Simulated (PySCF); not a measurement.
# Run times of cluster calculations

Single jobs in PySCF with density fitting, those on clusters of several parts including the runs of the parts alone, on shared hosts, each launched as `OMP_NUM_THREADS=1 python cluster_run.py task.json out`; times are rough.

| system (of a reaction: its main species) | parts or species | job | basis functions | threads × CPU | wall time | peak memory (GiB) |
| --- | --- | --- | --- | --- | --- | --- |
| chloride and acetonitrile | 2 | core levels, SCAN, 3 core holes | 172 | 1 × AMD EPYC 7R43 64-Core | 38 s | 0.68 |
| selenium difluoride and bromide | 2 | CCSD(T) and MP2 interaction energies, CCSD(T) in aug-cc-pVDZ, MP2 up to aug-cc-pVQZ | 346 | 1 × AMD EPYC 7R43 64-Core | 8.4 min | 1.8 |
| chlorotrifluoromethane and formaldehyde | 2 | vibrations by differences of gradients, PBE0-D3(BJ)/def2-SVPD | 175 | 1 × AMD EPYC 7R43 64-Core | 13 min | 0.82 |
| sulfuric acid and ammonia | 2 | interaction energy with counterpoise and decomposition, PBE0-D3(BJ)/def2-SVPD | 179 | 1 × AMD EPYC 7R43 64-Core | 25 s | 0.72 |
| CH9NSi4 | 1 | excited states, CAM-B3LYP/def2-SVPD, 6 singlets, 2 triplets, polarisability, ionisation by delta-SCF | 208 | 1 × AMD EPYC 7R43 64-Core | 110 s | 1.1 |

```tsv
system (of a reaction: its main species)	parts or species	job	basis functions	threads × CPU
bromotrifluoromethane and fluoride	2	core levels, SCAN, 3 core holes	189	1 × AMD EPYC 7R43 64-Core
SiGe3H10O	1	core levels, SCAN, 2 core holes	205	1 × AMD EPYC 7R43 64-Core
boron trifluoride and ethylene	2	interaction energy with counterpoise and decomposition, wB97M-D3(BJ)/def2-SVPD	161	1 × AMD EPYC 7R43 64-Core
```

**Question.** Estimate wall time and peak memory of the jobs in the second table.

**Answer.** bromotrifluoromethane and fluoride, core levels: 19 s, 0.6 GiB; SiGe3H10O, core levels: 24 s, 0.68 GiB; boron trifluoride and ethylene, interaction energy with counterpoise and decomposition: 43 s, 0.75 GiB.
